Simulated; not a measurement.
The input, for the program:

```yaml
crystal:
  periodic: [false, false, false]
  atoms:
    - {symbol: Mg, position_ang: [0.000000, 0.000000, 0.000000]}
    - {symbol: H, position_ang: [0.000000, 0.000000, 4.665000]}
basis:
  gaussian: {orbitals: pcseg-2}
magnetization: {spin_polarized: true, initial_magnetization: 1}
hamiltonian: {xc: {name: B3LYP}}
correlation: {method: ccsd_t, electrons: outside_noble_gas}
accuracy: high
```

```sh
$ dft run in.yaml --threads 1 --pin off --events-out ev --progress --plain --max-ram 2393MiB
```

Problem. Roughly how long does this take on 1 thread of AMD EPYC 7B13, shared host, and how much host memory?

Solution. 1.6 s wall and 0.29 GiB.

```
380 factors; integrals over basis functions are off by at most 2.1e-8 eV
mean field evaluation 1: about -5452.8896 eV, gradient 1.2e1 eV
mean field evaluation 2: about -5452.8868 eV, gradient 1.2e1 eV
mean field evaluation 4: about -5453.9548 eV, gradient 8.0e0 eV
mean field evaluation 8: about -5458.6817 eV, gradient 2.2e-1 eV
mean field evaluation 16: about -5458.6829 eV, gradient 7.1e-4 eV
mean field evaluation 32: about -5444.3120 eV, gradient 3.6e0 eV
mean field -5458.68286779 eV, -200.6028953631 hartree, gradient 7.1e-8 eV, S^2 0.750286; 1 other end points of the search recorded, 0 dependent functions left out
5 core orbitals not correlated: weight in the atoms' cores, before any rotation towards them, 1.000 or more for the frozen orbitals, at most 0.000 for the correlated occupied ones
reference -5444.99082870 eV, -200.0997222073 hartree; 2, 1 occupied and 26, 27 virtual orbitals, 380 factors
second order -0.57688470 eV of doubles, -0.03412325 eV of singles
cycle   1  -0.79061567 eV  change   -1.8e-1 eV  update   6.6e-2
cycle   2  -0.93348388 eV  change   -1.4e-1 eV  update   3.2e-2
cycle   3  -0.93594830 eV  change   -2.5e-3 eV  update   2.5e-3
cycle   4  -0.93720422 eV  change   -1.3e-3 eV  update   9.2e-4
...
cycle  18  -0.93737501 eV  change   -2.8e-8 eV  update   3.0e-8
cycle  19  -0.93737500 eV  change    8.5e-9 eV  update   1.9e-8
cycle  20  -0.93737499 eV  change    1.6e-8 eV  update   5.0e-8
cycle  21  -0.93737499 eV  change   -5.0e-9 eV  update   2.2e-8
cycle  22  -0.93737499 eV  change    2.8e-9 eV  update   6.6e-9
cycle  23  -0.93737499 eV  change   1.4e-10 eV  update   1.8e-9
cycle  24  -0.93737499 eV  change  -2.2e-10 eV  update   1.0e-9
cycle  25  -0.93737499 eV  change  -5.6e-10 eV  update  5.7e-10
cycle  26  -0.93737499 eV  change  -2.4e-10 eV  update  4.1e-10
cycle  27  -0.93737499 eV  change   9.5e-11 eV  update  2.5e-10
perturbative correction -0.00012781 eV, -0.0000046971 hartree
Total energy: -5445.92833150 eV, -200.1341747999 hartree
```
